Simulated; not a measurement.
Input file:

```yaml
crystal:
  periodic: [false, false, false]
  atoms:
    - {symbol: Ge, position_ang: [0.000000, -0.020787, 0.000000]}
    - {symbol: H, position_ang: [0.000000, 0.749032, -1.334401]}
    - {symbol: H, position_ang: [0.000000, 0.749032, 1.334401]}
basis:
  gaussian: {orbitals: def2-mTZVP}
magnetization: {spin_polarized: false, initial_magnetization: 2}
correlation: {method: sc_nevpt2, electrons: outside_noble_gas, active_space: {window: {electrons: 4, orbitals: 10}}}
scf: {lower_state_search: off}
```

```sh
$ dft run in.yaml --threads 1 --pin off --events-out ev --progress --plain --max-ram 2393MiB
```

The program prints:

```
these checks for a lower state are left out or cut short: stability, starts, cluster_reference, orbital_swaps, neighbouring_geometries, increment
412 factors; integrals over basis functions are off by at most 5.1e-4 eV
mean field evaluation 1: about -56502.5501 eV, gradient 7.7e0 eV
mean field evaluation 2: about -56502.5501 eV, gradient 7.7e0 eV
mean field evaluation 4: about -56503.1353 eV, gradient 1.9e0 eV
mean field evaluation 8: about -56503.1477 eV, gradient 1.7e-3 eV
mean field -56503.14772371 eV, -2076.4523796372 hartree, gradient 1.5e-6 eV, S^2 2.000000; 0 other end points of the search recorded, 0 dependent functions left out
reference -56503.14772371 eV, -2076.4523796372 hartree; 18, 16 occupied and 24, 26 virtual orbitals, 412 factors
state -56504.14081186 eV, -2076.4888749536 hartree
state -56504.14081186 eV, -2076.4888749536 hartree; corrected -56505.00390017 eV, -2076.5205928640 hartree
Total energy: -56505.00390017 eV, -2076.5205928640 hartree
Checks for a lower state left out: stability, starts, cluster_reference, orbital_swaps, neighbouring_geometries, increment
```

Ran on 1 thread of Intel Xeon Platinum 8375C, shared host: 3.1 s wall, 0.14 GiB peak host memory.
